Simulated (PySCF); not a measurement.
## allyl chloride: removing and adding an electron

Parent: allyl chloride, `C=CCCl` (C3H5Cl). Non-hydrogen atoms are numbered in `[CH2:1]=[CH:2][CH2:3][Cl:4]`.

These are calculated values, ωB97X-D3(BJ)/ma-def2-TZVP in PySCF (grid level 2) at geometries from PBE0-D3(BJ)/ma-def2-SVP. ωB97X-D3(BJ) is ωB97X-V with D3(BJ) in place of VV10. Zero-point and thermal terms (298.15 K, 1 bar) come from unscaled PBE0-D3(BJ)/ma-def2-SVP harmonic frequencies, with soft modes damped to free rotors in the entropy.

Frontier levels of the parent: HOMO -10.34 eV, LUMO 1.16 eV.

Oxidation to the radical cation:
- Vertical ionisation energy (electronic): 10.29 eV
- Adiabatic ionisation energy (with zero-point energy): 9.93 eV
- Adiabatic, electronic part: 10.04 eV
- Vertical gap at the product's structure: 9.66 eV
- Inner reorganisation energy (four-point): 632 meV
- Relaxation of product / of parent: 250 / 381 meV
- ⟨S²⟩ of the product: 0.755
- Largest spin populations: C1 0.56, C2 0.29
- Largest changes of atomic charge: C1 0.24, C2 0.22, Cl4 0.19, H (on C3) 0.09
- Distances that move most (Å): C3–Cl4 1.805 → 1.732; C1–C2 1.335 → 1.393; C2–C3 1.487 → 1.455; C3–H 1.098 → 1.120
- Potential in acetonitrile: 7.23 V absolute, 2.69 V against Fc+/Fc computed at 4.54 V (solvation -15 → -272 kJ/mol)

Vertical electron affinity to the radical anion: -1.04 eV. The extra electron is not bound at this structure, the number hangs on the basis, and the ion was not relaxed.

Solvents are IEF-PCM continua (electrostatics only, gas-phase structures); absolute potentials refer to an electron at rest in vacuum. Fc+/Fc in acetonitrile, 4.54 V, is ωB97X-D3(BJ)/ma-def2-TZVP on PBE0-D3(BJ)/def2-SVP structures with GFN2-xTB thermal terms. Benchmark calculations put it near 5.0 V in acetonitrile and DMSO, so it is about 0.5 V low, and the value against it can read up to that much too high.

Measured values (NIST Chemistry WebBook, evaluated or the median of agreeing entries): vertical ionisation energy 10.27 eV (computed 10.29, difference 0.02); adiabatic ionisation energy 10.05 eV (computed 9.93, difference -0.12).

Caveats: spin-orbit coupling is left out of the energies, which matters for open shells on the heavier atoms.

Hardware: 1 thread of Arm Neoverse V1, shared with other jobs. Command: `OMP_NUM_THREADS=1 python redox_run.py task.json out`. Structures, frequencies and single points: 9.1 min.
